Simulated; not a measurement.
Born–Oppenheimer molecular dynamics of AlFH2O (5 atoms, charge 0, multiplicity 1). It starts at the highest image of a converged band. Of that band: Neighbouring images differ by up to 1.3 eV, so the band resolves the path poorly. A vibrational analysis at the climbing image gives one clearly imaginary mode, 1424i cm⁻¹: a first-order saddle point.

Computed with RKS B3LYP-D4/def2-SVP.

```yaml
ensemble: NVE (velocity Verlet)
time_step: 0.5 fs
steps_asked: 200
starting_velocities_drawn_for: 100 K
seed: 2298
```

First frame:

```xyz
5
Properties=species:S:1:pos:R:3
Al 0.201 0.202 -0.405
O 0.787 0.044 1.319
H 0.667 -0.488 2.131
H 1.712 -0.156 0.336
F -1.453 0.117 -0.628
```

Q: What does the run give?

A: All steps were run.

```
steps done                                               : 200
time covered                                             : 100 fs
mean temperature over the second half                    : 3949 K
spread of the potential energy over the second half      : 56.7 meV per atom
mean potential energy of the second half above the start : -298.6 meV per atom
```

The conserved energy stayed within 0.45 meV per atom of its start (net change -0.29 meV per atom), so the integration is sound. The kinetic energy rose, since the run started high on the potential surface and went downhill. A run of 0.1 ps of so small a system gives no equilibrium averages. The orbitals stay closed-shell, which can raise the energy where a bond breaks towards radicals; this wasn't checked here.

Q: What happens to the structure?

A: Between its relaxed ends the band would form O2–H4 and break Al1–H4. These pairs go: O2–H4 1.36 → 3.05 Å, Al1–H4 1.72 → 1.82 Å. In the last frame they stand as before the step (other bonds may differ from the relaxed reactants and products). These pairs come and go: their bonding changes 8 times, last at 99 of 100 fs, so the outcome isn't settled. It ends as one piece, AlFH2O. Pairs count as bonded within 1.25 times the sum of covalent radii (0.12 Å more for H–H). This is one draw of velocities; another would differ in detail.

Q: How do temperature and energy run in time?

A: 
```
time (fs)  T (K)  potential energy less start (eV)  conserved less start (meV/atom)
        0    100                             0.000                             0.00
        5    103                            -0.001                             0.01
       10    323                            -0.086                             0.07
       15   2131                            -0.787                             0.10
       20   5768                            -2.200                            -0.40
       25   5822                            -2.220                            -0.26
       30   4071                            -1.540                            -0.08
       35   3219                            -1.211                            -0.25
       40   1503                            -0.543                             0.32
       45   3393                            -1.279                            -0.40
       50   3155                            -1.185                            -0.04
       55   4076                            -1.542                            -0.08
       60   5437                            -2.071                            -0.34
       65   4585                            -1.740                            -0.20
       70   3076                            -1.154                            -0.01
       75   3004                            -1.126                            -0.03
       80   3990                            -1.510                            -0.34
       85   3527                            -1.329                            -0.05
       90   3770                            -1.424                            -0.13
       95   3962                            -1.498                            -0.06
      100   5343                            -2.034                            -0.29
```

Time of the run: 6.2 min on 1 thread of Arm Neoverse N1 (shared host), peak memory 0.099 GiB.
